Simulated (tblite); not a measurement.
Species: isobutyraldehyde, C4H8O.
Bonds: C1–C2, C2–C3, C2–C4, C4–O5 (double). Hydrogens: H6, H7, H8 on C1; H9 on C2; H10, H11, H12 on C3; H13 on C4.

Computed with GFN2-xTB (tblite), gas phase: Langevin dynamics at 200 K from the optimised GFN2-xTB geometry, time step 0.5 fs, friction 0.01 fs⁻¹, 2000 steps.

Start geometry:
```
atom  x, y, z in Å
C1      1.322   -0.456    0.047
C2      0.012    0.192   -0.405
C3     -1.174   -0.738   -0.141
C4     -0.200    1.469    0.363
O5     -0.342    2.558   -0.115
H6      1.481   -1.387   -0.493
H7      1.290   -0.677    1.112
H8      2.163    0.205   -0.147
H9      0.064    0.428   -1.472
H10    -1.040   -1.673   -0.680
H11    -2.103   -0.278   -0.470
H12    -1.254   -0.961    0.922
H13    -0.224    1.319    1.462
```

The statistics below take the 31 frames saved every 25 fs from 250 to 1000 fs; their kinetic temperature (all 3N coordinates) averages 242 K.

**Question.** How do the bond lengths spread?

**Answer.** 
```json
{"bond": "C1–C2", "start (Å)": "1.529", "mean (Å)": "1.527", "standard deviation (Å)": "0.033", "shortest (Å)": "1.462", "longest (Å)": "1.606"}
{"bond": "C2–C3", "start (Å)": "1.530", "mean (Å)": "1.539", "standard deviation (Å)": "0.028", "shortest (Å)": "1.472", "longest (Å)": "1.609"}
{"bond": "C2–C4", "start (Å)": "1.505", "mean (Å)": "1.520", "standard deviation (Å)": "0.022", "shortest (Å)": "1.465", "longest (Å)": "1.594"}
{"bond": "C4=O5", "start (Å)": "1.198", "mean (Å)": "1.200", "standard deviation (Å)": "0.015", "shortest (Å)": "1.164", "longest (Å)": "1.229"}
{"bond": "C1–H6", "start (Å)": "1.087", "mean (Å)": "1.092", "standard deviation (Å)": "0.028", "shortest (Å)": "1.042", "longest (Å)": "1.151"}
{"bond": "C1–H7", "start (Å)": "1.088", "mean (Å)": "1.092", "standard deviation (Å)": "0.035", "shortest (Å)": "1.034", "longest (Å)": "1.152"}
{"bond": "C1–H8", "start (Å)": "1.087", "mean (Å)": "1.090", "standard deviation (Å)": "0.026", "shortest (Å)": "1.048", "longest (Å)": "1.155"}
{"bond": "C2–H9", "start (Å)": "1.094", "mean (Å)": "1.097", "standard deviation (Å)": "0.027", "shortest (Å)": "1.045", "longest (Å)": "1.140"}
{"bond": "C3–H10", "start (Å)": "1.087", "mean (Å)": "1.091", "standard deviation (Å)": "0.028", "shortest (Å)": "1.027", "longest (Å)": "1.164"}
{"bond": "C3–H11", "start (Å)": "1.087", "mean (Å)": "1.090", "standard deviation (Å)": "0.020", "shortest (Å)": "1.039", "longest (Å)": "1.139"}
{"bond": "C3–H12", "start (Å)": "1.088", "mean (Å)": "1.089", "standard deviation (Å)": "0.025", "shortest (Å)": "1.043", "longest (Å)": "1.132"}
{"bond": "C4–H13", "start (Å)": "1.110", "mean (Å)": "1.114", "standard deviation (Å)": "0.017", "shortest (Å)": "1.076", "longest (Å)": "1.145"}
```

**Question.** Give the same statistics for bond angles, one of each kind.

**Answer.** 
```json
{"angle": "C2–C1–H6", "start (°)": "110.0", "mean (°)": "109.1", "standard deviation (°)": "3.1", "smallest (°)": "102.8", "largest (°)": "115.1"}
{"angle": "C2–C1–H8", "start (°)": "110.7", "mean (°)": "110.0", "standard deviation (°)": "3.0", "smallest (°)": "103.0", "largest (°)": "116.7"}
{"angle": "H6–C1–H7", "start (°)": "108.4", "mean (°)": "108.3", "standard deviation (°)": "4.2", "smallest (°)": "99.9", "largest (°)": "120.1"}
{"angle": "H6–C1–H8", "start (°)": "108.5", "mean (°)": "108.3", "standard deviation (°)": "3.9", "smallest (°)": "102.3", "largest (°)": "117.1"}
{"angle": "C1–C2–C3", "start (°)": "110.8", "mean (°)": "111.7", "standard deviation (°)": "4.2", "smallest (°)": "103.3", "largest (°)": "119.7"}
{"angle": "C1–C2–C4", "start (°)": "109.3", "mean (°)": "110.4", "standard deviation (°)": "3.3", "smallest (°)": "105.1", "largest (°)": "116.7"}
{"angle": "C1–C2–H9", "start (°)": "109.8", "mean (°)": "111.4", "standard deviation (°)": "3.4", "smallest (°)": "105.3", "largest (°)": "119.5"}
{"angle": "C4–C2–H9", "start (°)": "108.7", "mean (°)": "106.7", "standard deviation (°)": "3.6", "smallest (°)": "98.3", "largest (°)": "113.7"}
{"angle": "C2–C4–O5", "start (°)": "125.8", "mean (°)": "125.3", "standard deviation (°)": "3.2", "smallest (°)": "119.6", "largest (°)": "133.8"}
{"angle": "C2–C4–H13", "start (°)": "113.2", "mean (°)": "113.5", "standard deviation (°)": "3.2", "smallest (°)": "103.7", "largest (°)": "120.0"}
{"angle": "O5–C4–H13", "start (°)": "121.1", "mean (°)": "120.8", "standard deviation (°)": "2.5", "smallest (°)": "115.9", "largest (°)": "126.7"}
```

**Question.** How far does each atom move about its mean position (frames aligned on the start, all atoms weighted alike), and what rms force does it feel?

**Answer.** 
```csv
atom,rms displacement (Å),rms force (eV/Å)
C1,0.07,1.92
C2,0.08,1.77
C3,0.06,1.73
C4,0.07,1.47
O5,0.40,1.31
H6,0.20,0.97
H7,0.26,1.18
H8,0.25,0.89
H9,0.10,0.92
H10,0.19,0.96
H11,0.21,0.75
H12,0.20,0.86
H13,0.43,0.61
```

The displacements run from 0.06 to 0.43 Å, the largest at H13.

The run is classical and short, so these are rough statistics of one trajectory.

What follows is the cost of the whole dynamics run. Time: 11 s; peak memory 0.18 GiB. Hardware: Arm Neoverse N1, one thread, no GPU, on a shared host.
